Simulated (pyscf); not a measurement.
Thermochemistry of product channels of H₂N–B(NH₂)–Cl + NH₂• on the doublet surface, in eV, from CCSD(T)/def2-TZVPP + ΔMP2(QZVPP) energies (ideal gas, 1 atm, RRHO with modes under 100 cm⁻¹ raised to 100, one conformer, R ln 2 for chiral ones without a mode under 150 cm⁻¹). Structures and frequencies: ωB97X-D3(BJ)/def2-SVP in PySCF. Correlated levels are frozen-core, on RHF or UHF. ΔMP2 is the change of the MP2 total energy from the triple- to the quadruple-zeta basis.

| products | ΔE | ΔH(298 K) | ΔG(600 K) | ΔG(900 K) |
|---|---|---|---|---|
| •HN–B(NH₂)–NH₂ + HCl | ___ | +0.38 | +0.31 | ___ |
| H₂N–B(NH₂)–NH₂ + Cl• | -0.13 | 0.00 | +0.05 | +0.06 |

Some entries are withheld; supply them.


- •HN–B(NH₂)–NH₂ + HCl, ΔE: +0.41
- •HN–B(NH₂)–NH₂ + HCl, ΔG(900 K): +0.27

These are energies of the channels, which say nothing of barriers. The CCSD(T) − MP2 part came from the unnamed code, without density fitting, on the same reference. Left out: orbital degeneracy and the spin-orbit lowering of Cl.
